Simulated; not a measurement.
Input:

Input:
```yaml
crystal:
  periodic: [false, false, false]
  atoms:
    - {symbol: Mg, position_ang: [0.00000000, 0.00000000, 0.00000000]}
basis:
  gaussian:
    orbitals: def2-SVP
hamiltonian:
  xc: {name: PBE0}
scf: {lower_state_search: full}
```

### Question
Which total energy does the run end on?

### Answer
-199.88967 Eh (PBE0/def2-SVP). The basis has 18 functions.
